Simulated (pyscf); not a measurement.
Optimised with ωB97X-D3(BJ)/def2-SVP in PySCF.

Task: Estimate by transition-state theory the rate constant of `[O]=[CH][OH]` + `[SiH4]` → `[O]=[CH][O][SiH3]` + `[H][H]` (singlet surface; H–O, H–Si broken, O–Si, H–H formed) at 600 K, with ωB97M-D3(BJ)/def2-TZVP energies (ideal gas, 1 atm, RRHO with modes under 100 cm⁻¹ raised to 100, one conformer, R ln 2 for chiral ones without a mode under 150 cm⁻¹; no tunnelling).

Result: The electronic barrier is 30.1 kcal/mol and the thermal terms add +18.7, so ΔG‡ = 48.8 kcal/mol. With k_BT/h = 1.25e+13 s⁻¹ and RT = 1.192 kcal/mol, and a volume of 8.18e-20 cm³ per molecule at 1 atm, k = 1.7e-24 cm³ molecule⁻¹ s⁻¹. Wigner's tunnelling factor for 1243i cm⁻¹ would be 1.37. A shift of 1 kcal/mol in the barrier changes k by a factor 2.3. Two saddles were located between these sides, and the lower is used here, in which the carbonyl oxygen binds silicon while the hydroxyl gives up its hydrogen; a still lower one isn't ruled out.
